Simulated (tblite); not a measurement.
Compound: C₄H₉OS (doublet state).
SMILES with atom numbers: `[CH3:1][CH2:2][O:3][CH2:4][CH2:5][S:6]` (hydrogens: H7, H8, H9 on C1; H10, H11 on C2; H12, H13 on C4; H14, H15 on C5)

Geometry (GFN2-xTB, Å), atoms numbered from 1 in this order:
```
atom  x, y, z in Å
C1    -2.1345   -0.2967    1.0387
C2    -1.0272    0.0268    0.0523
O3     0.0745    0.5541    0.7565
C4     1.1852    0.8613   -0.0338
C5     2.0354   -0.3722   -0.3836
S6     1.2911   -1.4112   -1.6469
H7    -2.9993   -0.6858    0.5094
H8    -1.7915   -1.0372    1.7558
H9    -2.4192    0.6022    1.5795
H10   -0.7176   -0.8852   -0.4924
H11   -1.3714    0.7548   -0.6992
H12    0.8838    1.3740   -0.9585
H13    1.7977    1.5387    0.5694
H14    2.9973   -0.0388   -0.7740
H15    2.1913   -0.9769    0.5107
```

Calculated harmonic vibrations of the isolated species, GFN2-xTB (tblite), most abundant isotopes, no scaling. Errors from tens to a few hundred cm⁻¹ against measured bands are possible. One conformer, not necessarily the lowest. Open shells enter through the occupations alone, without spin polarisation, and single modes of such species can be off by tens of per cent.

Harmonic wavenumbers (cm⁻¹): 72.2, 98.8, 120.9, 202.0, 241.1, 306.5, 380.6, 501.2, 707.5, 822.9, 836.8, 885.3, 970.2, 1001.5, 1051.7, 1095.5, 1114.9, 1136.4, 1155.0, 1213.8, 1238.4, 1261.2, 1324.4, 1337.4, 1399.8, 1403.2, 1445.2, 1465.7, 1471.9, 1489.0, 2767.7, 2859.7, 2884.8, 2950.4, 2973.6, 2979.0, 3045.6, 3052.5, 3055.2.

A = 4668, B = 1660, C = 1317 MHz; mass 105.037 u (most abundant isotopes); point group C1, symmetry number 1; spin multiplicity 2.

**Question.** What is the zero-point energy?

**Answer.** ½Σν̃ = 27160 cm⁻¹ = 77.65 kcal/mol.

**Question.** What is S at 273.15 K and 1 bar for an ideal gas of classical rigid rotors and harmonic oscillators?

**Answer.** Translation 39.46, rotation 27.58, vibration 17.53, spin (R ln 2) 1.38: S = 85.9 cal/(mol K).

**Question.** And Cp and H(273.15 K) − H(0)?

**Answer.** Cp = 26.10 cal/(mol K), of which vibrations give 18.16 (their classical limit is 39 R = 77.5); H(273.15 K) − H(0) = 4.74 kcal/mol without the zero-point energy, 2.57 from vibrations.

**Question.** Which modes carry the vibrational entropy at 273.15 K?

**Answer.** 72.2 cm⁻¹: 3.92; 98.8 cm⁻¹: 3.31; 120.9 cm⁻¹: 2.92; 202.0 cm⁻¹: 1.96; 241.1 cm⁻¹: 1.64; 306.5 cm⁻¹: 1.24 cal/(mol K); the other 33 give 2.55 together.

**Question.** What must be added to the electronic energy to get the Gibbs energy at 273.15 K and 1 bar?

**Answer.** ZPE + [H(273.15 K) − H(0)] − T·S = 77.65 + 4.74 − 23.48 = 58.91 kcal/mol.

**Question.** Blend soft modes into free rotors: weight 1/[1 + (100 cm⁻¹/ν̃)⁴] for the oscillator and the rest for a rotor with moment μB/(μ + B), μ = h/(8π²ν), B = 10⁻⁴⁴ kg m². What vibrational entropy results?

**Answer.** 16.52 cal/(mol K) in place of 17.53, which changes −T·S at 273.15 K by +0.28 kcal/mol.

**Question.** How do the functions run with temperature in this model?

**Answer.** 
```csv
T (K),S (cal/(mol K)),Cp (cal/(mol K)),H − H(0) (kcal/mol),G − H(0) (kcal/mol),ln q(vib)
150,72.9,18.7,2.00,-8.93,1.91
250,83.7,24.5,4.15,-16.78,3.69
298.15,88.3,27.9,5.41,-20.92,4.53
400,97.5,35.3,8.63,-30.39,6.27
600,114.3,47.7,17.00,-51.61,9.70
900,136.2,60.0,33.30,-89.28,14.72
```

q(vib) and H(0) count from the zero-point level.

Hindered rotation and anharmonicity are outside this model. Other conformers, if any are populated, would add a mixing term that is left out. The structure is chiral; the term R ln 2 for an equal mix with its mirror image is left out.

Hardware: an Arm Neoverse V2 with one thread (shared host). Cost: 0.34 s wall. This covers the Hessian and the dipole derivatives.
